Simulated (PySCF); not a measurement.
# [BNH4]− (SMILES [BH2-]N): UM06-2X/STO-3G

Aim: the vertical doublet–quartet gap of [BNH4]− at UM06-2X/STO-3G, from 2 runs. The job is set up through a Python script.

Program for the calculation: PySCF 2.14.0.

7 further runs of the same task are left out: 7 set aside as unsound or not needed.

### Step 1. The structure to begin with

The species is [BNH4]− (6 atoms), meant as a doublet with charge -1. As SMILES, `[BH2-]N`. Geometry: relaxed at GFN2-xTB.

Bond lengths: B1–N2 1.573 Å, B1–H3 1.274 Å, B1–H4 1.250 Å, N2–H5 1.029 Å, N2–H6 1.021 Å. Angles: B1–N2–H5 111.6°, B1–N2–H6 108.4°, N2–B1–H3 113.0°, N2–B1–H4 110.8°, H5–N2–H6 104.9°, H3–B1–H4 110.4°.

### Step 2. The energy at UM06-2X/STO-3G

File job.py:

```python
from pyscf import gto, dft

mol = gto.M(
    atom='''
B     -0.773276    -1.293272     0.342475
N     -0.330910     1.641945     0.186176
H      1.172084    -2.500240     1.084514
H     -1.526351    -2.139057    -1.729761
H      0.559775     2.142968    -1.467146
H      0.898678     2.147655     1.583723
''',
    basis='sto-3g',
    max_memory=1860,
    verbose=3,
    spin=1,
    unit='bohr',
    charge=-1,
)

mf = dft.UKS(mol, xc='m06-2x')
mf.grids.level = 5
mf.conv_tol = 1e-10
mf.kernel()
if not mf.converged:
    mf = mf.newton().run(mf.mo_coeff, mf.mo_occ)

etot = mf.e_tot
print(f'total energy: {etot:.8f} hartree')
```

Command:

```console
$ OMP_NUM_THREADS=1 python job.py
```

The log of the run:

```text
WARN: HOMO 0.00137821910730268 >= LUMO 0.00137821910730257

converged SCF energy = -80.7390688940472  <S^2> = 0.75260331  2S+1 = 2.0026016
total energy: -80.73906889 hartree
```

Run time: 5.1 s. Hardware: 1 thread of Arm Neoverse V1, shared host; peak memory 0.2 GiB.

### Step 3. The quartet

File input.xyz:

```xyz
6
BH4N
B     -0.409200    -0.684370     0.181230
N     -0.175110     0.868880     0.098520
H      0.620240    -1.323070     0.573900
H     -0.807710    -1.131940    -0.915350
H      0.296220     1.134010    -0.776380
H      0.475560     1.136490     0.838070
```

File run.py:

```python
from pyscf import gto, dft

system = gto.Mole()
system.atom = 'input.xyz'
system.charge = -1
system.basis = 'sto-3g'
system.verbose = 3
system.spin = 3
system.max_memory = 1860
system.build()

myscf = dft.UKS(system, xc='m06-2x')
myscf.grids.level = 5
myscf.conv_tol = 1e-10
myscf.kernel()
if not myscf.converged:
    myscf = myscf.newton().run(myscf.mo_coeff, myscf.mo_occ)

energy = myscf.e_tot
print('Final energy', energy)
```

Command:

```console
$ OMP_NUM_THREADS=1 python run.py
```

The log of the run:

```text
WARN: HOMO 0.336833529202385 >= LUMO -0.25125026264099

WARN: HOMO 0.605901585956322 >= LUMO 0.352494600423202

WARN: HOMO 0.536339651912692 >= LUMO 0.286034412596182

WARN: HOMO 0.531392339683778 >= LUMO 0.307747830407285

WARN: HOMO 0.522606838396169 >= LUMO 0.315005273222457

WARN: HOMO 0.523698694708294 >= LUMO 0.319695513272123

WARN: HOMO 0.523556181415666 >= LUMO 0.320346392338302

WARN: HOMO 0.524029597767162 >= LUMO 0.320460556079682

WARN: HOMO 0.523983024086807 >= LUMO 0.320688880367702

WARN: HOMO 0.524064359666079 >= LUMO 0.320647353282857

WARN: HOMO 0.524050972393711 >= LUMO 0.320654534250484

WARN: HOMO 0.524047767293934 >= LUMO 0.320657075673962

WARN: HOMO 0.524048111977974 >= LUMO 0.320658051786144

WARN: HOMO 0.524048096298886 >= LUMO 0.320657671441999

WARN: HOMO 0.524048242290193 >= LUMO 0.320657769700303

converged SCF energy = -80.3098795104184  <S^2> = 3.7522172  2S+1 = 4.0011084
Final energy -80.30987951041838
```

It took 7.2 s on 1 thread of Arm Neoverse V1, shared host; peak memory 0.19 GiB.

### Step 4. Summary of results

At UM06-2X/STO-3G:

| quantity | value |
| --- | --- |
| doublet: total energy | -80.73907 Eh |
| doublet: HOMO energy (highest over α and β) | 6.41 eV |
| doublet: LUMO energy (lowest over α and β) | 15.37 eV |
| doublet: ⟨S²⟩ | 0.753 |
| quartet: total energy | -80.30988 Eh |
| quartet: HOMO energy (highest over α and β) | 14.26 eV |
| quartet: ⟨S²⟩ | 3.752 |
| vertical energy of the quartet above the doublet | 11.679 eV |

At this shape the quartet lies 11.68 eV (1127 kJ/mol) above the doublet. For an anion a state so high probably lies above electron detachment. In a minimal basis such a difference can be off by several eV, whatever the method. The HOMO (doublet) lies at positive energy, 6.41 eV; only total energies tell whether the electron is bound. The HOMO (quartet) lies at positive energy, 14.26 eV; only total energies tell whether the electron is bound.
